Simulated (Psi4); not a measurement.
**CH4Si (SMILES C[SiH]) at TPSSh/def2-TZVP**

Aim: the energy change on altering one bond length of CH4Si at TPSSh/def2-TZVP, from 2 runs. 

The calculation is run with Psi4 1.11.

1 further run of the same task is left out (set aside as unsound or not needed).

## Step 1: The system as given

CH4Si: 6 atoms, total charge 0, spin state singlet. SMILES: `C[SiH]`. Geometry: relaxed at PBE0-D4/def2-TZVP.

Bond lengths: C1–Si2 1.892 Å, C1–H3 1.098 Å, C1–H4 1.091 Å, C1–H5 1.098 Å, Si2–H6 1.531 Å. Angles: C1–Si2–H6 94.2°, Si2–C1–H3 109.7°, Si2–C1–H4 113.8°, Si2–C1–H5 109.5°, H3–C1–H4 109.0°, H3–C1–H5 105.5°, H4–C1–H5 109.0°.

## Step 2: The energy at TPSSh/def2-TZVP

The input, ch4si.xyz:

```xyz
6
CH4Si
C     -0.093500    -0.366000    -0.370300
Si     0.917300     0.209800     1.122300
H     -1.156900    -0.410100    -0.102200
H      0.215000    -1.335600    -0.763000
H     -0.024000     0.382000    -1.170800
H      0.142200     1.520000     1.284000
```

The input, calc.py:

```python
import psi4

psi4.set_memory(2200000000)
psi4.set_num_threads(1)
psi4.set_output_file('output.dat', False)

with open('ch4si.xyz') as f:
    atoms = ''.join(f.readlines()[2:])
geom = psi4.geometry('0 1\n' + atoms + 'symmetry c1\nno_reorient\nno_com')

psi4.set_options({
    'reference': 'rks',
    'puream': True,
    'e_convergence': 1e-09,
    'd_convergence': 1e-08,
    'scf_type': 'pk',
    'dft_radial_points': 99,
    'dft_spherical_points': 590,
})

e_tot, wfn = psi4.energy("tpssh/def2-TZVP", molecule=geom, return_wfn=True)
psi4.oeprop(wfn, "MAYER_INDICES", "MULLIKEN_CHARGES", "QUADRUPOLE", title="TPSSH")
print('E =', round(e_tot, 9))
```

Started as:

```
$ python calc.py
```

output.dat:

```text
[...]
  Running in c1 symmetry.
[...]
  Nuclear repulsion =   48.603693658180966
[...]
  Multiplicity = 1
[...]
  Nalpha       = 12
  Nbeta        = 12
[...]
    Number of basis functions: 92
[...]
   @RKS iter   1:  -329.66491702761692   -2.35343e-01   8.87251e-03 ADIIS/DIIS
[...]
   @RKS iter  11:  -329.97990621468847   -5.51381e-12   7.06000e-09 DIIS
[...]
    Orbital Energies [Eh]
    ---------------------
    Doubly Occupied:
       1A    -65.991800     2A    -10.099651     3A     -5.219213
       4A     -3.573119     5A     -3.563800     6A     -3.560435
       7A     -0.684954     8A     -0.458260     9A     -0.396251
      10A     -0.393211    11A     -0.300817    12A     -0.213062
[...]
  @RKS Final Energy:  -329.97990621468847
   => Energetics <=
    Nuclear Repulsion Energy =             48.6036936581809655
    One-Electron Energy =                -551.1133750625965604
    Two-Electron Energy =                 197.6480817882906820
    DFT Exchange-Correlation Energy =     -25.1183065985635636
    Empirical Dispersion Energy =           0.0000000000000000
    VV10 Nonlocal Energy =                  0.0000000000000000
    Total Energy =                       -329.9799062146884125
[...]
 Multipole Moments:
 ------------------------------------------------------------------------------------
     Multipole            Electronic (a.u.)      Nuclear  (a.u.)        Total (a.u.)
 ------------------------------------------------------------------------------------
 L = 1.  Multiply by 2.5417464519 to convert [e a0] to [Debye]
 Dipole X            :        -21.9430396           21.6515371           -0.2915025
 Dipole Y            :         -1.7532808            1.6960292           -0.0572516
 Dipole Z            :        -24.4214606           24.0720873           -0.3493734
 Magnitude           :                                                    0.4585992
 L = 2.  Multiply by 1.3450342976 to convert [e a0^2] to [Debye ang]
 Quadrupole XX       :        -64.3605056           47.2739098          -17.0865958
 Quadrupole XY       :        -10.6750485           11.7626813            1.0876329
[...]
  Mulliken Charges: (a.u.)
   Center  Symbol    Alpha    Beta     Spin     Total
       1     C     3.24013  3.24013  0.00000 -0.48027
       2    SI     6.93464  6.93464  0.00000  0.13072
       3     H     0.43214  0.43214  0.00000  0.13571
       4     H     0.43358  0.43358  0.00000  0.13285
       5     H     0.43224  0.43224  0.00000  0.13551
       6     H     0.52726  0.52726  0.00000 -0.05452
   Total alpha = 12.00000, Total beta = 12.00000, Total charge = -0.00000
  Mayer Bond Indices:
[...]
```

On the terminal:

```text
E = -329.979906215
```

It took 36 s on 1 thread of AMD EPYC 7R43 (Zen 3), shared host; peak memory 1.4 GiB.

## Step 3: The distorted shape, same level

The input, job.json:

```json
{
 "schema_name": "qcschema_input",
 "schema_version": 1,
 "molecule": {
  "schema_name": "qcschema_molecule",
  "schema_version": 2,
  "symbols": ["C", "Si", "H", "H", "H", "H"],
  "geometry": [2.23468618, -0.59163734, -1.30771127, 4.14482135, 0.49646696, 1.51289395, -2.18622415, -0.77497668, -0.19313001, 2.81766669, -2.4239158, -2.04980671, 2.36602215, 0.8218778, -2.82043703, 2.68009463, 2.97238613, 1.81846266],
  "molecular_charge": 0,
  "molecular_multiplicity": 1,
  "fix_symmetry": "c1",
  "fix_com": true,
  "fix_orientation": true
 },
 "driver": "energy",
 "model": {
  "method": "tpssh",
  "basis": "def2-TZVP"
 },
 "keywords": {
  "reference": "rks",
  "puream": true,
  "e_convergence": 1e-09,
  "d_convergence": 1e-08,
  "scf_type": "pk",
  "dft_radial_points": 99,
  "dft_spherical_points": 590
 }
}
```

Started as:

```
$ psi4 --qcschema job.json -n 1 --memory 2200MB
```

stdout:

```text
[...]
  Running in c1 symmetry.
[...]
  Nuclear repulsion =   45.863788184556590
[...]
  Multiplicity = 1
[...]
  Nalpha       = 12
  Nbeta        = 12
[...]
    Number of basis functions: 92
[...]
   @RKS iter   1:  -329.19862235259450    8.82020e-03   1.01966e-02 ADIIS/DIIS
[...]
   @RKS iter  15:  -329.81754786059065   -2.55795e-12   2.83155e-09 DIIS
[...]
    Orbital Energies [Eh]
    ---------------------
    Doubly Occupied:
       1A    -66.010255     2A    -10.161018     3A     -5.236997
       4A     -3.590229     5A     -3.581649     6A     -3.579073
       7A     -0.675977     8A     -0.470555     9A     -0.414161
      10A     -0.317279    11A     -0.278482    12A     -0.226153
[...]
  @RKS Final Energy:  -329.81754786059065
   => Energetics <=
    Nuclear Repulsion Energy =             45.8637881845565900
    One-Electron Energy =                -545.2605256066873380
    Two-Electron Energy =                 194.5120214121102151
    DFT Exchange-Correlation Energy =     -24.9328318505700857
    Empirical Dispersion Energy =           0.0000000000000000
    VV10 Nonlocal Energy =                  0.0000000000000000
    Total Energy =                       -329.8175478605905937
[...]
 Multipole Moments:
 ------------------------------------------------------------------------------------
     Multipole            Electronic (a.u.)      Nuclear  (a.u.)        Total (a.u.)
 ------------------------------------------------------------------------------------
 L = 1.  Multiply by 2.5417464519 to convert [e a0] to [Debye]
 Dipole X            :        -76.6987221           77.1131753            0.4144532
 Dipole Y            :         -3.9424100            3.9960848            0.0536749
 Dipole Z            :        -10.2902600           10.0893366           -0.2009234
 Magnitude           :                                                    0.4637053
[...]
```

The result, in JSON:

```text
{
 "driver": "energy",
 "model": {
  "method": "tpssh",
  "basis": "def2-TZVP"
 },
 "success": true,
 "return_result": -329.81754786059065,
 "properties": {
  "calcinfo_nbasis": 92,
  "calcinfo_nmo": 92,
  "calcinfo_nalpha": 12,
  "calcinfo_nbeta": 12,
  "calcinfo_natom": 6,
  "nuclear_repulsion_energy": 45.86378818455659,
  "return_energy": -329.81754786059065,
  "scf_one_electron_energy": -545.2605256066873,
  "scf_two_electron_energy": 194.51202141211022,
  "scf_xc_energy": -24.932831850570086,
  "scf_dipole_moment": [0.41445317554109806, 0.053674863804121564, -0.20092342205735392],
  "scf_total_energy": -329.81754786059065,
  "scf_iterations": 15
 }
}
```

Wall time 43 s (1 thread of AMD EPYC 7R43 (Zen 3), shared host); peak memory 1.3 GiB.

## Step 4: Results

At TPSSh/def2-TZVP:

| quantity | value |
| --- | --- |
| first shape: total energy | -329.97991 Eh |
| first shape: dipole moment | 1.17 D |
| first shape: HOMO energy | -5.80 eV |
| first shape: LUMO energy | -2.97 eV |
| first shape: HOMO–LUMO gap | 2.83 eV |
| distorted shape: total energy | -329.81755 Eh |
| distorted shape: dipole moment | 1.18 D |
| distorted shape: HOMO energy | -6.15 eV |
| distorted shape: LUMO energy | -4.30 eV |
| distorted shape: HOMO–LUMO gap | 1.85 eV |
| energy change with the C1–H3 bond stretched from 1.098 to 2.415 Å | 4.418 eV |

What this shows: One bond (distorted shape) is far stretched, which a spin-restricted single reference describes badly; a broken-symmetry solution may lie lower. With the C1–H3 bond stretched from 1.098 to 2.415 Å the energy rises by 4.42 eV (102 kcal/mol). The first shape isn't relaxed at this level, so the change isn't measured from a minimum. A restricted reference can't describe the breaking bond well at this length.
